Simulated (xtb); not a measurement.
xtb input (GFN-FF):

```bash
xtb mol.xyz --gfnff --opt tight --chrg 0 --uhf 1
```
mol.xyz:
```
4

Si    -0.00208985     0.00098185     0.08026338
H      0.00076796     1.40657062    -0.39205880
H      1.23601882    -0.70198617    -0.33410250
H     -1.20752894    -0.71833034    -0.39752608
```

End of the output:

```
         :::::::::::::::::::::::::::::::::::::::::::::::::::::
         ::                     SUMMARY                     ::
         :::::::::::::::::::::::::::::::::::::::::::::::::::::
         :: total energy              -0.335607027887 Eh    ::
         :: gradient norm              0.000277344739 Eh/a0 ::
         ::.................................................::
         :: bond energy               -0.347148292251 Eh    ::
         :: angle energy               0.000079490190 Eh    ::
         :: torsion energy             0.000000000000 Eh    ::
         :: repulsion energy           0.012190805149 Eh    ::
         :: electrostat energy        -0.000000526918 Eh    ::
         :: dispersion energy         -0.000728504057 Eh    ::
         :: HB energy                  0.000000000000 Eh    ::
         :: XB energy                  0.000000000000 Eh    ::
         :: bonded atm energy          0.000000000000 Eh    ::
         :: external energy            0.000000000000 Eh    ::
         :: add. restraining           0.000000000000 Eh    ::
         :: total charge               0.000000000000 e     ::
         :::::::::::::::::::::::::::::::::::::::::::::::::::::

           -------------------------------------------------
          |                Property Printout                |
           -------------------------------------------------

molecular dipole:
                 x           y           z       tot (Debye)
 q only:        0.000      -0.000      -0.003       0.009
           -------------------------------------------------
          |                Geometry Summary                 |
           -------------------------------------------------

      molecular mass/u    :       31.1093210
   center of mass at/Å    :       -0.0094227       0.0044270       0.3618913
  moments of inertia/u·Å² :        0.3496983E+01   0.4234888E+01   0.4234888E+01
rotational constants/cm⁻¹ :        0.4820621E+01   0.3980656E+01   0.3980656E+01

 * 3 selected distances

     #   Z          #   Z                                           value/Å
     1  14 Si       2   1 H                                       1.4378028
     1  14 Si       3   1 H                                       1.4378028 (min)
     1  14 Si       4   1 H                                       1.4378028 (max)

 * 1 distinct bonds (by element types)

   Z      Z             #   av. dist./Å        max./Å        min./Å
   1 H   14 Si          3     1.4378028     1.4378028     1.4378028

optimized geometry written to: xtbopt.xyz

           -------------------------------------------------
          | TOTAL ENERGY               -0.335607027887 Eh   |
          | GRADIENT NORM               0.000277344739 Eh/α |
           -------------------------------------------------
########################################################################
[WARNING] Runtime exception occurred
-1- gfnff_setup: Could not read topology file.
########################################################################

------------------------------------------------------------------------
------------------------------------------------------------------------
 total:
 SCF:
Note: The following floating-point exceptions are signalling: IEEE_UNDERFLOW_FLAG IEEE_DENORMAL
normal termination of xtb
 ANC optimizer:
```
